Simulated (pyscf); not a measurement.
`[SiH3][AsH][GaH2]` -> `[GaH]=[AsH]` + `[SiH4]`, an elimination (singlet surface; As–Si, Ga–H broken, H–Si formed). Structures and frequencies: ωB97X-D3(BJ)/def2-SVP in PySCF. Energies in kcal/mol from the reactant's lowest minimum found.

Small-basis levels: PySCF, no dispersion term, spherical d functions. 

Quick HF/6-31G*+LANL2DZ single points give ΔE‡ = 53.7 kcal/mol and ΔE = +19.7 kcal/mol. What does ωB97M-D3(BJ)/def2-TZVP give, and how far is the quick result from it?

ωB97M-D3(BJ)/def2-TZVP gives ΔE‡ = 42.8 kcal/mol and ΔE = +29.7 kcal/mol. HF/6-31G*+LANL2DZ lies 10.9 kcal/mol over it in the barrier and 10.1 kcal/mol under it in the reaction energy, so on this step it does not hold to within 3.0 kcal/mol. ωB97M-D3(BJ)/def2-TZVP has limits of its own. On the product side the descent ends in a complex, 5.0 kcal/mol under the separated species and 13.6 kcal/mol under the saddle at ωB97X-D3(BJ)/def2-TZVP. At the saddle there is also a short Ga–Si contact. At ωB97X-D3(BJ) the barrier from the zero used here is 46.6 kcal/mol. The lowest minimum found of H₃Si–AsH–GaH₂ is bent at As, with a short Ga–Si contact too. HGa=AsH lies 12.3 kcal/mol over its isomer Ga–AsH₂ [singlet] (electronic energy, ωB97M-D3(BJ)). This is the saddle that the search found; another between the same sides may lie lower. In the def2 sets elements up to Kr have no core potential.
